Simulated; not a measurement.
Consider the isomerisation: `C=CCC#CC` → `CC=C=C=CC`.

Program: an electronic-structure code. Geometries: PBE0-D4/def2-TZVP. ΔE: electronic, gas phase. CCSD(T)/CBS adds triple-zeta CCSD(T) − MP2 to the extrapolated MP2 energy (def2 sets, frozen cores). DFT in def2-TZVPP. B3LYP here is the variant with VWN-RPA as its local correlation; programs differ in this. Each species was taken in one conformer, which may not be the lowest.

Is it downhill or uphill in electronic energy at CCSD(T)/CBS, and by how much? (Estimate.)

The calculation gave: Uphill: ΔE = +5.9 kcal/mol.

What do these levels give: B3LYP-D4, PBE, r2SCAN, HF/def2-TZVPP, MP2/def2-QZVPP, MP2/CBS(def2)? (An estimate is asked.)

The program gave: B3LYP-D4 0.6, PBE -2.6, r2SCAN -1.6, HF/def2-TZVPP 10.4, MP2/def2-QZVPP 7.9, MP2/CBS(def2) 8.0 kcal/mol.

Largest T1 diagnostic among the species: 0.013.

From PBE to PBE0 (25 % exact exchange), in def2-TZVPP and without D4, ΔE moves by +3.6 kcal/mol. In def2-TZVPP, CCSD(T) changes the Hartree–Fock value by −4.7 kcal/mol (the triples alone add −1.7 kcal/mol) and MP2 changes it by −2.6 kcal/mol.

Wall-clock times of runs on species here: CCSD(T)/def2-TZVPP single point (2 runs), 16 s to 19 min each. They ran on 2 to 4 threads of AMD EPYC 7R13 or Arm Neoverse V1, plus one NVIDIA H100 GPU for one of the runs. Shared hosts and GPUs; development build.
